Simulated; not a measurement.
# Nudged elastic band run: BFH₃Si

Input file:

```yaml
crystal:
  periodic: [false, false, false]
  atoms:
    - { symbol: F, position_ang: [-0.508366, -2.334915, 0.609961] }
    - { symbol: B, position_ang: [0.25939, -1.290262, 0.635492] }
    - { symbol: Si, position_ang: [0.043305, 0.533653, -0.179762] }
    - { symbol: H, position_ang: [-1.196533, 0.85552, -0.9883] }
    - { symbol: H, position_ang: [1.259688, 0.732959, -1.048482] }
    - { symbol: H, position_ang: [0.142516, 1.503035, 0.971101] }
magnetization:
  spin_polarized: true
  initial_magnetization: 1
basis:
  gaussian: { orbitals: def2-SVP }
hamiltonian:
  xc: lda
neb:
  order_check: false
  images: 5
  f_tol: 0.03
  max_iterations: 60
  final_atoms:
    - { symbol: F, position_ang: [-0.04166025, -2.06197889, -0.05922909] }
    - { symbol: B, position_ang: [0.5445057, -0.88203339, 0.05881208] }
    - { symbol: Si, position_ang: [-0.48097709, 0.78158886, -0.05454803] }
    - { symbol: H, position_ang: [-1.96372055, 0.88977007, -0.27367652] }
    - { symbol: H, position_ang: [1.75463717, -0.84545613, 0.24402626] }
    - { symbol: H, position_ang: [0.18721502, 2.11809948, 0.0846253] }
  initial_path:
    images:
      - { positions_ang: [[-0.508366, -2.334915, 0.609961], [0.25939, -1.290262, 0.635492], [0.043305, 0.533653, -0.179762], [-1.196533, 0.85552, -0.9883], [1.259688, 0.732959, -1.048482], [0.142516, 1.503035, 0.971101]] }
      - { positions_ang: [[-0.4281335, -2.2787271, 0.54348659], [0.32137739, -1.21911605, 0.53694424], [0.00873594, 0.58649199, -0.2219177], [-1.27117058, 0.88861033, -0.9304465], [1.2297613, 0.46587056, -0.83524088], [0.13942946, 1.55686026, 0.90718423]] }
      - { positions_ang: [[-0.34790101, -2.22253919, 0.47701219], [0.38336478, -1.14797009, 0.43839649], [-0.02583312, 0.63933098, -0.26407339], [-1.34580817, 0.92170065, -0.872593], [1.1998346, 0.19878213, -0.62199975], [0.13634292, 1.61068553, 0.84326746]] }
      - { positions_ang: [[-0.26766851, -2.16635129, 0.41053778], [0.44535216, -1.07682414, 0.33984873], [-0.06040217, 0.69216997, -0.30622909], [-1.42044575, 0.95479098, -0.8147395], [1.1699079, -0.06830631, -0.40875863], [0.13325637, 1.66451079, 0.77935069]] }
      - { positions_ang: [[-0.19233243, -2.13156049, 0.25394883], [0.47840334, -1.01189389, 0.24616985], [-0.20059381, 0.72197627, -0.2223354], [-1.60153735, 0.93311734, -0.63438517], [1.36481766, -0.32735625, -0.19116367], [0.15124259, 1.81570702, 0.54777556]] }
      - { positions_ang: [[-0.11699634, -2.09676969, 0.09735987], [0.51145452, -0.94696364, 0.15249097], [-0.34078545, 0.75178256, -0.13844172], [-1.78262895, 0.9114437, -0.45403084], [1.55972742, -0.58640619, 0.0264313], [0.1692288, 1.96690325, 0.31620043]] }
      - { positions_ang: [[-0.04166025, -2.06197889, -0.05922909], [0.5445057, -0.88203339, 0.05881208], [-0.48097709, 0.78158886, -0.05454803], [-1.96372055, 0.88977007, -0.27367652], [1.75463717, -0.84545613, 0.24402626], [0.18721502, 2.11809948, 0.0846253]] }
```

Launched with:

```bash
$ dft run input.yaml --threads 1 --pin off --max-ram 2048MiB --backend cpu --events-out ev --progress --plain --runs-dir out
```

Output, in part (warnings, iteration lines, the closing report on the highest movable image, with atoms numbered from 0):

```
NEB end point (image 0): max|allowed force component| = 2.181e-3 eV/Å (the criterion of neb.relax_end_points is 1.000e-2)
NEB end point (image 6): max|allowed force component| = 1.530e-2 eV/Å (the criterion of neb.relax_end_points is 1.000e-2)
NEB iter   1: max|band force component| = 3.615e0 eV/Å  barrier→ = 1.8626 eV  barrier← = 2.7259 eV  Δτ_max = 0.2000 Å  (206 SCF iters)
NEB iter   2: max|band force component| = 1.761e0 eV/Å  barrier→ = 1.1965 eV  barrier← = 2.0597 eV  Δτ_max = 0.2000 Å  (163 SCF iters)
NEB iter   3: max|band force component| = 1.135e0 eV/Å  barrier→ = 0.5348 eV  barrier← = 1.3980 eV  Δτ_max = 0.1762 Å  (157 SCF iters)
NEB iter   4: max|band force component| = 5.087e-1 eV/Å  barrier→ = 0.4056 eV  barrier← = 1.2688 eV  Δτ_max = 0.0656 Å  (147 SCF iters)
NEB iter   5: max|band force component| = 3.619e-1 eV/Å  barrier→ = 0.3942 eV  barrier← = 1.2574 eV  CI = image 3  Δτ_max = 0.1242 Å  (142 SCF iters)
NEB iter   6: max|band force component| = 3.446e-1 eV/Å  barrier→ = 0.4588 eV  barrier← = 1.3220 eV  CI = image 3  Δτ_max = 0.0721 Å  (145 SCF iters)
NEB iter   7: max|band force component| = 2.270e-1 eV/Å  barrier→ = 0.4285 eV  barrier← = 1.2917 eV  CI = image 3  Δτ_max = 0.1824 Å  (142 SCF iters)
NEB iter   8: max|band force component| = 2.168e-1 eV/Å  barrier→ = 0.4212 eV  barrier← = 1.2844 eV  CI = image 3  Δτ_max = 0.0602 Å  (143 SCF iters)
NEB iter   9: max|band force component| = 2.555e-1 eV/Å  barrier→ = 0.4184 eV  barrier← = 1.2816 eV  CI = image 3  Δτ_max = 0.0276 Å  (142 SCF iters)
NEB iter  10: max|band force component| = 2.956e-2 eV/Å  barrier→ = 0.4185 eV  barrier← = 1.2817 eV  CI = image 3  Δτ_max = 0.0000 Å  (296 SCF iters)
Total energy: -11255.32135471 eV, -413.6254306546 hartree
Atom 0 at     0.116095    -2.302174     0.233411 Å, force    -0.010224     0.005577     0.001194 eV/Å
Atom 1 at     0.287765    -1.034146     0.539340 Å, force     0.010746    -0.006431    -0.000569 eV/Å
Atom 2 at    -0.415010     0.641719     0.070033 Å, force     0.025421    -0.018605     0.007236 eV/Å
Atom 3 at    -1.338497     1.122072    -1.040346 Å, force    -0.016301     0.007362    -0.015004 eV/Å
Atom 4 at     0.974843    -0.214714    -0.430737 Å, force    -0.005875     0.006295     0.004300 eV/Å
Atom 5 at     0.374804     1.787233     0.628308 Å, force    -0.003767     0.005802     0.002843 eV/Å
Dipole moment:    -0.116581     0.292949    -0.128978 e Å
```

It converged. A vibrational analysis at the climbing image gives one clearly imaginary mode, 499i cm⁻¹: a first-order saddle point.

Final band (atoms are numbered from 1 in the order of the input):

```json
{"image": "0", "path coordinate (Å)": "0.00", "energy (eV)": "0.00", "Si3–H5 (Å)": "1.51", "B2–H5 (Å)": "2.82"}
{"image": "1", "path coordinate (Å)": "0.59", "energy (eV)": "0.04", "Si3–H5 (Å)": "1.51", "B2–H5 (Å)": "2.62"}
{"image": "2", "path coordinate (Å)": "1.18", "energy (eV)": "0.25", "Si3–H5 (Å)": "1.54", "B2–H5 (Å)": "2.09"}
{"image": "3", "path coordinate (Å)": "1.77", "energy (eV)": "0.42", "Si3–H5 (Å)": "1.71", "B2–H5 (Å)": "1.44"}
{"image": "4", "path coordinate (Å)": "2.51", "energy (eV)": "-0.35", "Si3–H5 (Å)": "2.46", "B2–H5 (Å)": "1.23"}
{"image": "5", "path coordinate (Å)": "3.25", "energy (eV)": "-0.71", "Si3–H5 (Å)": "2.70", "B2–H5 (Å)": "1.22"}
{"image": "6", "path coordinate (Å)": "3.99", "energy (eV)": "-0.86", "Si3–H5 (Å)": "2.78", "B2–H5 (Å)": "1.22"}
```

Run time: 94 s on 1 thread of AMD EPYC (Zen 3), on a shared host, peak memory 0.13 GiB.
